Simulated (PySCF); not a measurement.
Compound: [Cu(dimethyldithiocarbamate)2], C6H12CuN2S4 (doublet state).
Structure used (PBE0-D3(BJ)/def2-SVP), in Å, numbered top down from 1:
```xyz
25
C6H12CuN2S4 angstrom
C     -4.7787    1.5818    0.4330
N     -4.0714    0.3249    0.3293
C     -4.8689   -0.8850    0.2774
C     -2.7378    0.2494    0.2898
S     -1.7164    1.6316    0.3319
Cu    -0.0041    0.0390    0.2748
S      1.7080   -1.5478    0.2013
C      2.7316   -0.1684    0.2093
S      1.9422    1.3552    0.2973
N      4.0611   -0.2936    0.1444
C      4.6791   -1.6003    0.0478
C      4.9442    0.8494    0.0782
S     -1.9497   -1.2721    0.1952
H     -4.0562    2.3992    0.5434
H     -5.3864    1.7612   -0.4689
H     -5.4435    1.5717    1.3114
H     -4.6766   -1.5214    1.1557
H     -4.6273   -1.4725   -0.6216
H     -5.9306   -0.6098    0.2549
H      5.7350   -1.5170    0.3366
H      4.1741   -2.3090    0.7186
H      4.6177   -1.9984   -0.9790
H      5.5223    0.8316   -0.8601
H      5.6474    0.8400    0.9264
H      4.3532    1.7723    0.1140
```

The hyperfine couplings belong to this conformer and change with its torsions.

Identity: [Cu(dimethyldithiocarbamate)2] (`CN(C)C1[S][Cu]2([S]C(=[S]->2)N(C)C)<-[S]=1`) [radical].

The calculation used PySCF 2.14.0, UKS PBE0, IGLO-III on C N S, def2-TZVP with uncontracted s and p shells and three added tight s functions on Cu, pcH-1 on H, non-relativistic, mean-field spin-orbit, GIAO. Isolated species at its PBE0-D3(BJ)/def2-SVP geometry, gas phase. Scalar relativity, which matters for contact couplings of copper and heavier atoms, is left out. The SCF solution wasn't tested for stability.

Task: Predict the first-order ENDOR lines of N2/N10, H17/H18/H19, H20/H21/H22 and Cu6 under fast tumbling at B = 1193.1 mT (Q band).

Result: For S = 1/2 in fast tumbling each set of equivalent nuclei gives two lines, ν± = |νn ± a/2| to first order, with νn = g_N μN B/h and μN/h = 7.62259 MHz/T.

```json
{"nuclei": "N2/N10", "isotope": "14N", "g_N": "0.4038", "νn (MHz)": "3.67", "a_iso (MHz)": "-1.31", "lower line (MHz)": "3.01", "upper line (MHz)": "4.33"}
{"nuclei": "H17/H18/H19", "isotope": "1H", "g_N": "5.5857", "νn (MHz)": "50.80", "a_iso (MHz)": "2.25", "lower line (MHz)": "49.68", "upper line (MHz)": "51.92"}
{"nuclei": "H20/H21/H22", "isotope": "1H", "g_N": "5.5857", "νn (MHz)": "50.80", "a_iso (MHz)": "1.66", "lower line (MHz)": "49.97", "upper line (MHz)": "51.63"}
{"nuclei": "Cu6", "isotope": "63Cu", "g_N": "1.4824", "νn (MHz)": "13.48", "a_iso (MHz)": "-245.61", "lower line (MHz)": "109.32", "upper line (MHz)": "136.29"}
```

Task: Which pairs are centred on the nuclear Larmor frequency, and which on half the coupling?

Result: Centred on νn, since |a| < 2νn: N2/N10, H17/H18/H19 and H20/H21/H22. Centred on |a|/2 and split by 2νn: Cu6.

Task: At what field would the lower line of Cu6 fall to zero frequency?

Result: Where νn = |a|/2, that is B = 122.80 MHz/(1.4824 × 7.62259 MHz/T) = 10900 mT, as far as first order holds there.

Nuclei that the bonding pattern makes equivalent are averaged, as if the motion that swaps them (rotation, inversion, ring flip) were fast. C1 and C3, with what hangs on them, aren't averaged: N2 is flat or nearly so (angle sum 360°), and its turn about the short N2–C4 bond (1.34 Å) is taken as slow. C11 and C12, with what hangs on them, aren't averaged: N10 is flat or nearly so (angle sum 360°), and its turn about the short N10–C8 bond (1.34 Å) is taken as slow.

Main isotope only: 63Cu (natural samples also hold 31 % 65Cu, magnetic too, which adds its own pattern).

Run time: the PySCF run behind this (25 atoms in its input) took 48 min of wall time on one thread of Arm Neoverse V1, with a peak memory of 2.4 GiB. The host was shared with other jobs.
